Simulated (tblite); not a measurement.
Species: C4H10N (doublet state).
Structure used (GFN2-xTB), in Å, numbered top down from 1:
```
atom  x, y, z in Å
C1     2.0586    0.3669    0.1743
N2     0.9227    0.0021   -0.5611
C3    -0.2676   -0.2543    0.1462
C4    -1.0952    1.0513    0.2122
C5    -1.0725   -1.3297   -0.5868
H6     1.9563    0.2699    1.2666
H7     2.9055   -0.2383   -0.1702
H8     2.3238    1.4049   -0.0693
H9    -0.0747   -0.5756    1.1894
H10   -2.0483    0.8572    0.6973
H11   -0.5541    1.8074    0.7761
H12   -1.2692    1.4187   -0.7953
H13   -1.2645   -1.0100   -1.6067
H14   -0.5081   -2.2580   -0.6162
H15   -2.0172   -1.5046   -0.0783
```

Calculated harmonic vibrations of the isolated species, GFN2-xTB (tblite), most abundant isotopes, no scaling. This tight-binding method is rough: wavenumbers can miss measured ones by several per cent, in bad cases by 10 to 20. One conformer, not necessarily the lowest. Open shells enter through the occupations alone, without spin polarisation, and single modes of such species can be off by tens of per cent.

Harmonic wavenumbers (cm⁻¹): 40.4, 81.5, 176.1, 218.1, 305.1, 342.3, 386.8, 516.7, 862.7, 927.0, 947.5, 964.6, 1000.8, 1076.0, 1084.3, 1142.0, 1180.5, 1227.4, 1276.1, 1333.7, 1372.5, 1381.2, 1396.1, 1423.8, 1462.9, 1473.6, 1483.5, 1486.6, 1499.1, 2752.6, 2845.3, 2864.0, 2918.9, 3028.2, 3033.9, 3036.0, 3043.9, 3049.9, 3056.8.

A = 7733, B = 3694, C = 2800 MHz; mass 72.081 u (most abundant isotopes); point group C1, symmetry number 1; spin multiplicity 2.

Task: Zero-point energy?

Result: Half the sum of the wavenumbers: 28849 cm⁻¹ = 82.48 kcal/mol.

Task: Entropy at 350 K, 1 bar (ideal gas, RRHO, classical rotation)?

Result: Translation 39.56, rotation 26.28, vibration 21.92, spin (R ln 2) 1.38: S = 89.1 cal/(mol K).

Task: And Cp and H(350 K) − H(0)?

Result: Cp = 29.66 cal/(mol K), of which vibrations give 21.71 (their classical limit is 39 R = 77.5); H(350 K) − H(0) = 6.64 kcal/mol without the zero-point energy, 3.86 from vibrations.

Task: Which modes carry the vibrational entropy at 350 K?

Result: 40.4 cm⁻¹: 5.56; 81.5 cm⁻¹: 4.17; 176.1 cm⁻¹: 2.67; 218.1 cm⁻¹: 2.27; 305.1 cm⁻¹: 1.66; 342.3 cm⁻¹: 1.46 cal/(mol K); the other 33 give 4.12 together.

Task: What must be added to the electronic energy to get the Gibbs energy at 350 K and 1 bar?

Result: ZPE + [H(350 K) − H(0)] − T·S = 82.48 + 6.64 − 31.20 = 57.92 kcal/mol.

Hindered rotation and anharmonicity are outside this model. Other conformers, if any are populated, would add a mixing term that is left out. The structure is chiral; the term R ln 2 for an equal mix with its mirror image is left out.

The GFN2-xTB harmonic vibrations run behind this (15 atoms in its input) needed 0.3 s of wall time on one thread of Arm Neoverse V1. The host was shared with other jobs, which can slow a run.
